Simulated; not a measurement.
Input (CCSD(T)/aug-cc-pV(D+d)Z):
A basis named .json is the Basis Set Exchange file of that set.

Input:
```yaml
crystal:
  periodic: [false, false, false]
  atoms:
    - {symbol: C, position_ang: [1.01507197, -0.58561759, 0.00621102]}
    - {symbol: C, position_ang: [2.42102843, -0.10465548, 0.00237052]}
    - {symbol: C, position_ang: [0.03438900, 0.59146367, -0.00567664]}
    - {symbol: H, position_ang: [0.81158166, -1.19058228, 0.89273520]}
    - {symbol: H, position_ang: [0.81257307, -1.20754575, -0.86872628]}
    - {symbol: Cl, position_ang: [-1.68292060, 0.01861049, -0.00112644]}
    - {symbol: H, position_ang: [2.92912026, 0.11926184, -0.92547672]}
    - {symbol: H, position_ang: [2.92807801, 0.13709513, 0.92630458]}
    - {symbol: H, position_ang: [0.15218135, 1.21766313, 0.87507589]}
    - {symbol: H, position_ang: [0.15317941, 1.20058596, -0.89819258]}
basis:
  gaussian:
    orbitals: aug-cc-pV_D+d_Z.json
magnetization: {spin_polarized: true, initial_magnetization: 1}
correlation: {method: ccsd_t, electrons: outside_noble_gas}
```

Output:

```
Functional definition: HF
integrals: 0.77 GiB planned
1518 factors; integrals over basis functions are off by at most 5.8e-4 eV
mean field: 1.07 GiB planned
mean field evaluation 1: about -15686.5862 eV, gradient 2.0e1 eV
mean field evaluation 2: about -15686.6016 eV, gradient 2.0e1 eV
mean field evaluation 4: about -15689.3233 eV, gradient 2.7e0 eV
mean field evaluation 8: about -15689.3998 eV, gradient 4.1e-1 eV
mean field evaluation 16: about -15689.4029 eV, gradient 1.7e-6 eV
mean field -15689.40294568 eV, -576.5749235943 hartree, gradient 1.7e-6 eV, S^2 0.763037; 0 other end points of the search recorded, 0 dependent functions left out
8 core orbitals not correlated
reference -15689.40294568 eV, -576.5749235943 hartree; 13, 12 occupied and 134, 135 virtual orbitals, 1518 factors
second order -15.46679685 eV of doubles, -0.00000000 eV of singles
coupled cluster: 2.18 GiB planned
cycle   1  -16.49285227 eV  change    -1.0e0 eV  update   8.4e-2
cycle   2  -16.91800632 eV  change   -4.3e-1 eV  update   2.6e-2
cycle   3  -16.99484559 eV  change   -7.7e-2 eV  update   1.2e-2
cycle   4  -16.99566713 eV  change   -8.2e-4 eV  update   4.0e-3
cycle   5  -16.99543572 eV  change    2.3e-4 eV  update   1.7e-3
cycle   6  -16.99558310 eV  change   -1.5e-4 eV  update   6.4e-4
cycle   7  -16.99564765 eV  change   -6.5e-5 eV  update   2.6e-4
cycle   8  -16.99566351 eV  change   -1.6e-5 eV  update   1.0e-4
cycle   9  -16.99564604 eV  change    1.7e-5 eV  update   4.5e-5
cycle  10  -16.99562994 eV  change    1.6e-5 eV  update   1.8e-5
perturbative correction -0.55540317 eV, -0.0204106902 hartree
Total energy: -15706.95397879 eV, -577.2199121647 hartree
```

It need not be the lowest isomer of its formula.
